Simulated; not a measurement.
With DFT-PBE with PAW potentials, CdCO$_{3}$ in the trigonal phase (R-3c; Cd on 6b, C on 6a, O on 18e) relaxes to a = 4.998 Å, c = 16.638 Å. Cd has 6 nearest neighbours from 2.34 Å (octahedral); C has 3 nearest neighbours from 1.30 Å (trigonal planar). Against the elements it lies at -1.34 eV/atom, with no fitted shifts.

The Kohn–Sham gap is 2.64 eV (indirect). The valence maximum lies at F and the conduction minimum at Γ. Electrons at the band edge weigh 0.43, 0.43, 1.6 mₑ (principal values). The hole mass is 0.81, 4.0, 5.2 mₑ (principal values).

The bulk modulus is 83.7 GPa.

Measured, for comparison: ΔH_f (eV/atom) -1.56 [room temperature; 298 K; as given in CRC Handbook of Chemistry and Physics, Standard Thermodynamic Properties of Chemical Substances] against -1.34. The calculation is for a static lattice.

The workflow started from an entry of the Crystallography Open Database (COD). Whether it is the stable phase at ambient conditions was not checked. The cell was relaxed with PBE under the symmetry of its start; its stability against distortions is not shown here. The references are the lowest solids computed at this level, not always the standard phases (solids in place of the gases). Scalar-relativistic: spin–orbit coupling is off unless named, which matters more the heavier the elements.

Potentials: the later of the program's two PAW sets.
